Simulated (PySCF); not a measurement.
Ligand series Mo(CO)5L. All species are isolated molecules in the gas phase. One relaxed conformer stands for each flexible species; it need not be the lowest. Multiplicities are imposed; where one is given, others were not computed. Strings in code marks are SMILES.

The HOMO from two functionals at the same geometries (BP86-D3(BJ)/def2-SVP), both in PySCF: PBE-D3(BJ)/def2-TZVP and B3LYP-D3(BJ)/def2-TZVP. B3LYP has the VWN-RPA correlation part, as in Gaussian. 

| species | B3LYP-D3(BJ)/def2-TZVP (eV) |
|---|---|
| L = NH3 | -6.24 |
| L = CS ([Mo(CO)5(CS)]) | -6.92 |
| L = O(CH3)2 ([Mo(CO)5(O(CH3)2)]) | -6.25 |
| free ligand pyridine | -7.21 |

Problem. What does PBE-D3(BJ)/def2-TZVP give for each?

Solution. 
- L = NH3: -5.54
- L = CS ([Mo(CO)5(CS)]): -6.29
- L = O(CH3)2 ([Mo(CO)5(O(CH3)2)]): -5.55
- free ligand pyridine: -5.90
Over these rows, drawn at random from the members with no instability flagged (it was tested for open shells, ions and some series alone), PBE minus B3LYP-D3(BJ): mean +0.84 eV, from +0.63 eV to +1.31 eV.
